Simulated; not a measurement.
hcp Lu, treated with PBE (PAW).

Run with plane-wave cutoff 520 eV, 24×24×12 k mesh (along the axes of the cell as run), Fermi–Dirac smearing of 0.0275 eV (set automatically, narrower than the default 0.1 eV), scalar-relativistic PAW data made under PBE.

Computed at the level's own relaxed cell.

Hill averages of the elastic tensor: K = 46.6 GPa, G = 31.9 GPa. Volume 29.095 Å³/atom, mean atomic mass 174.967 u.

Work out the density, the sound velocities of a polycrystal and the elastic Debye temperature, and Pugh's ratio at this level.

ρ = 1.66054 × 174.967/29.095 = 9.986 g/cm³. v_l = √[(K + 4G/3)/ρ] = 2.988 km/s and v_t = √(G/ρ) = 1.787 km/s. The mean follows from 3/v_m³ = 1/v_l³ + 2/v_t³: v_m = 1.977 km/s. Θ_D = (ħ/k_B) v_m (6π²/V)^(1/3) = 76.38 K Å s/km × 1.977 × 1.2673 Å⁻¹ = 191 K, counting all atoms of the cell. K/G = 1.46, to be set beside Pugh's rough bound of 1.75 between brittle and ductile metals.
